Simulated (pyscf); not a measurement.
**Substitution at C: [HC–NH–CH₃] (SMILES [CH]NC) [singlet] + H• (SMILES [H]) → CH₄ (SMILES C) + •HC=NH (SMILES [CH]=N)**

Gas phase, doublet surface, charge 0. Bonds broken: C1–N3. Bonds formed: C1–H4. PySCF, gas phase, ωB97X-D3(BJ)/def2-SVP geometries. MP2 and CC: frozen core, UHF for open shells. ΔMP2 is the change of the MP2 total energy from the triple- to the quadruple-zeta basis.

Transition state (Å):

```xyz
9

C     -0.5319     0.8964     0.1872
C      0.0880    -1.6722     0.9201
N     -0.0459    -0.4421     1.2083
H     -0.9676     2.1053    -0.7225
H     -0.6697     0.3188    -0.7306
H     -1.4227     1.1981     0.7465
H     -0.1529    -1.8631    -0.1512
H      0.1374    -0.1004     2.1539
H      0.3753     1.5000     0.2866
```

One imaginary mode, 1682i cm⁻¹; descent along it reached the two sides named.

```tsv
bond	change	reactant side (Å)	saddle	product side
C1–N3	breaks	1.463	1.752	3.5
C1–H4	forms	3.7	1.574	1.100
```

Electronic energies relative to the separated reactants (kcal/mol):

```tsv
level	barrier	reaction energy	reverse barrier
ωB97X-D3(BJ)/def2-TZVP	26.5	-59.3	85.8
PBE/def2-TZVP	11.0	-61.5	72.4
r²SCAN/def2-TZVP	12.0	-64.2	76.3
B3LYP-D3(BJ)/def2-TZVP	15.5	-63.7	79.2
PBE0-D3(BJ)/def2-TZVP	19.1	-59.3	78.4
M06-2X/def2-TZVP	23.5	-58.4	82.0
ωB97M-D3(BJ)/def2-TZVP	24.8	-59.5	84.4
HF/def2-TZVP	42.3	-56.7	99.0
MP2/def2-QZVPP	29.9	-55.7	85.7
CCSD/def2-TZVPP	26.8	-61.8	88.7
CCSD(T)/def2-TZVPP	23.6	-61.5	85.1
CCSD(T)/def2-TZVPP + ΔMP2(QZVPP)	23.3	-61.2	84.5
```

With CCSD(T)/def2-TZVPP + ΔMP2(QZVPP) energies and thermal terms (ideal gas, 1 atm, RRHO with modes under 100 cm⁻¹ raised to 100, one conformer, R ln 2 for rigid chiral ones), in kcal/mol:

```json
[
 {"T (K)": "298", "ΔH‡": "22.5", "ΔG‡": "29.2", "ΔH": "-59.7", "ΔG": "-62.4"},
 {"T (K)": "600", "ΔH‡": "22.3", "ΔG‡": "36.1", "ΔH": "-60.5", "ΔG": "-64.8"},
 {"T (K)": "900", "ΔH‡": "22.2", "ΔG‡": "43.1", "ΔH": "-61.6", "ΔG": "-66.7"},
 {"T (K)": "1200", "ΔH‡": "22.0", "ΔG‡": "50.1", "ΔH": "-62.8", "ΔG": "-68.3"}
]
```

From the product side, HC≡N + H• + CH₄ lies, by one bond made or cut, 60.6 kcal/mol under this saddle at ωB97M-D3(BJ). Abstraction by the radical was not located in this set and often lies lower. [HC–NH–CH₃] [singlet] lies 43.2 kcal/mol over its isomer H₃C–CH=NH, and others may lie lower still (electronic energy, ωB97M-D3(BJ)). •HC=NH lies 8.1 kcal/mol over its isomer H₂C=N•, and others may lie lower still (electronic energy, ωB97M-D3(BJ)). This is the saddle that the search found; another between the same sides may lie lower. The angle at the attacked C is 180°. For the molecules on both sides, the CCSD(T) − MP2 part came from the unnamed code, without density fitting; for the saddle it is density-fitted CCSD(T) from PySCF.
